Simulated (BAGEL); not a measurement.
**CH5AlCl− (SMILES [AlH3-][CH2]Cl) at HF/3-21G (density fitting with qzvpp-jkfit)**

What is the vertical singlet–triplet gap of CH5AlCl− at HF/3-21G (density fitting with qzvpp-jkfit)? 

The results are computed with BAGEL 1.2.2.

## 1. The molecule

The species is CH5AlCl− (8 atoms), meant as a singlet with charge -1. As SMILES, `[AlH3-][CH2]Cl`. The shape comes from GFN2-xTB, which is rough for such elements, and wasn't checked as a minimum.

Bond lengths: Al1–C2 2.072 Å, C2–Cl3 1.792 Å, Al1–H4 1.606 Å, Al1–H5 1.609 Å, Al1–H6 1.606 Å, C2–H7 1.098 Å, C2–H8 1.098 Å. Some angles: Al1–C2–Cl3 89.3°, Al1–C2–H7 123.2°, Al1–C2–H8 123.3°, Cl3–C2–H7 104.6°, Cl3–C2–H8 104.6°, C2–Al1–H4 107.4°, C2–Al1–H5 104.0°, C2–Al1–H6 107.6°, H7–C2–H8 106.1°, H4–Al1–H5 112.6°.

## 2. A single-point energy at HF/3-21G (density fitting with qzvpp-jkfit)

The input, input.json:

```json
{ "bagel" : [

{
  "title" : "molecule",
  "basis" : "3-21g",
  "df_basis" : "qzvpp-jkfit",
  "angstrom" : true,
  "geometry" : [
    { "atom" : "Al", "xyz" : [       0.529040,      -0.743220,      -0.468830 ] },
    { "atom" : "C", "xyz" : [      -0.552420,       0.890100,       0.205470 ] },
    { "atom" : "Cl", "xyz" : [      -0.533410,       0.194120,       1.856290 ] },
    { "atom" : "H", "xyz" : [      -0.360650,      -2.052420,      -0.197210 ] },
    { "atom" : "H", "xyz" : [       0.735250,      -0.451850,      -2.037860 ] },
    { "atom" : "H", "xyz" : [       1.917270,      -0.772390,       0.337780 ] },
    { "atom" : "H", "xyz" : [      -0.118540,       1.892390,       0.322350 ] },
    { "atom" : "H", "xyz" : [      -1.616540,       1.043260,      -0.017970 ] }
  ]
},

{
  "title" : "hf",
  "charge" : -1
},

{
  "title" : "print",
  "file" : "orbitals.molden",
  "orbitals" : true
}

]}
```

Command:

```bash
$ BAGEL_NUM_THREADS=1 BAGEL input.json > input.out
```

Output:

```text
* using 1 threads per process

  ===============================================================
  ===============================================================

  *** Geometry ***

  { "atom" : "Al", "xyz" : [      0.999741,     -1.404482,     -0.885960 ] },
  { "atom" : "C", "xyz" : [     -1.043923,      1.682045,      0.388282 ] },
  { "atom" : "Cl", "xyz" : [     -1.007999,      0.366834,      3.507880 ] },
  { "atom" : "H", "xyz" : [     -0.681530,     -3.878512,     -0.372673 ] },
  { "atom" : "H", "xyz" : [      1.389421,     -0.853873,     -3.850997 ] },
  { "atom" : "H", "xyz" : [      3.623115,     -1.459606,      0.638312 ] },
  { "atom" : "H", "xyz" : [     -0.224008,      3.576099,      0.609153 ] },
  { "atom" : "H", "xyz" : [     -3.054818,      1.971476,     -0.033958 ] },

  Number of auxiliary basis functions:      421

  Since a DF basis is specified, we compute 2- and 3-index integrals:
    o Being stored without compression. Storage requirement is 0.007 GB

  Number of basis functions:       45
  Number of electrons      :       41

    * METHOD: MOLECULE                             0.12

  *** RHF ***

  === Nuclear Repulsion ===
   137.3152198111

      * DIIS with orbital gradients will be used.

  === RHF iteration (3-21g) ===
      0       -738.37910534          0.01203920           0.02
      1       -738.41838332          0.00283660           0.02
      2       -738.42086727          0.00106227           0.02
      3       -738.42114347          0.00014310           0.02
      4       -738.42115454          0.00004932           0.02
      5       -738.42115591          0.00001184           0.02
      6       -738.42115603          0.00000282           0.02
      7       -738.42115603          0.00000079           0.02
      8       -738.42115603          0.00000021           0.02
      9       -738.42115603          0.00000006           0.02
     10       -738.42115603          0.00000002           0.02
     11       -738.42115603          0.00000001           0.02
    * SCF iteration converged.

    * Permanent dipole moment:
           (    0.954026,    -1.291800,    -0.973901) a.u.

    * METHOD: HF                                   0.36

    * METHOD: PRINT                                0.01

  ===============================================================
```

It took 0.62 s on 1 thread of Arm Neoverse V1, shared host.

## 3. The triplet

The input, input.json:

```json
{ "bagel": [

{
  "title": "molecule",
  "basis": "3-21g",
  "df_basis": "qzvpp-jkfit",
  "angstrom": true,
  "geometry": [
    { "atom": "Al", "xyz": [    0.529040,   -0.743220,   -0.468830 ] },
    { "atom": "C", "xyz": [   -0.552420,    0.890100,    0.205470 ] },
    { "atom": "Cl", "xyz": [   -0.533410,    0.194120,    1.856290 ] },
    { "atom": "H", "xyz": [   -0.360650,   -2.052420,   -0.197210 ] },
    { "atom": "H", "xyz": [    0.735250,   -0.451850,   -2.037860 ] },
    { "atom": "H", "xyz": [    1.917270,   -0.772390,    0.337780 ] },
    { "atom": "H", "xyz": [   -0.118540,    1.892390,    0.322350 ] },
    { "atom": "H", "xyz": [   -1.616540,    1.043260,   -0.017970 ] }
  ]
},
{ "title": "uhf", "charge": -1, "nopen": 2 },
{ "title": "print", "file": "orbitals.molden", "orbitals": true }

]}
```

Command:

```bash
$ BAGEL_NUM_THREADS=1 BAGEL input.json > input.out
```

Output:

```text
* using 1 threads per process

  ===============================================================
  ===============================================================

  *** Geometry ***

  { "atom" : "Al", "xyz" : [      0.999741,     -1.404482,     -0.885960 ] },
  { "atom" : "C", "xyz" : [     -1.043923,      1.682045,      0.388282 ] },
  { "atom" : "Cl", "xyz" : [     -1.007999,      0.366834,      3.507880 ] },
  { "atom" : "H", "xyz" : [     -0.681530,     -3.878512,     -0.372673 ] },
  { "atom" : "H", "xyz" : [      1.389421,     -0.853873,     -3.850997 ] },
  { "atom" : "H", "xyz" : [      3.623115,     -1.459606,      0.638312 ] },
  { "atom" : "H", "xyz" : [     -0.224008,      3.576099,      0.609153 ] },
  { "atom" : "H", "xyz" : [     -3.054818,      1.971476,     -0.033958 ] },

  Number of auxiliary basis functions:      421

  Since a DF basis is specified, we compute 2- and 3-index integrals:
    o Being stored without compression. Storage requirement is 0.007 GB

  Number of basis functions:       45
  Number of electrons      :       41

    * METHOD: MOLECULE                             0.12

  *** Open-shell HF ***

  === Nuclear Repulsion ===
   137.3152198111

      * DIIS with orbital gradients will be used.

  === UHF iteration (3-21g) ===
      0       -738.13128859          0.02697170           0.05
      1       -738.18830608          0.01007801           0.05
      2       -738.20117282          0.00597006           0.04
      3       -738.20511111          0.00236054           0.05
      4       -738.20921119          0.00129903           0.05
      5       -738.21094761          0.00064222           0.05
      6       -738.21155943          0.00029833           0.04
      7       -738.21174018          0.00015469           0.04
      8       -738.21179499          0.00004401           0.04
      9       -738.21179638          0.00001816           0.04
     10       -738.21179662          0.00001031           0.05
     11       -738.21179680          0.00000460           0.05
     12       -738.21179682          0.00000264           0.05
     13       -738.21179683          0.00000116           0.04
     14       -738.21179683          0.00000048           0.04
     15       -738.21179683          0.00000024           0.05
     16       -738.21179683          0.00000014           0.05
     17       -738.21179683          0.00000007           0.05
     18       -738.21179683          0.00000005           0.04
     19       -738.21179683          0.00000002           0.04
     20       -738.21179683          0.00000001           0.04
     21       -738.21179683          0.00000001           0.04
    * SCF iteration converged.

    * S^2 (UHF) is 2.0245

    * Permanent dipole moment:
           (    0.618084,    -1.015261,    -0.192519) a.u.

    * METHOD: UHF                                  1.09

    * METHOD: PRINT                                0.01

  ===============================================================
```

It took 1.4 s on 1 thread of Arm Neoverse V1, shared host.

## 4. Results

At HF/3-21G (density fitting with qzvpp-jkfit):

| quantity | value |
| --- | --- |
| singlet: total energy | -738.42116 Eh |
| singlet: HOMO energy | -4.66 eV |
| singlet: LUMO energy | 8.64 eV |
| singlet: HOMO–LUMO gap (to an unbound level, set by the basis) | 13.30 eV |
| triplet: total energy | -738.21180 Eh |
| triplet: ⟨S²⟩ | 2.025 |
| vertical energy of the triplet above the singlet | 5.697 eV |

What this shows: At this shape the triplet lies 5.70 eV (131 kcal/mol) above the singlet. For an anion a state so high probably lies above electron detachment.
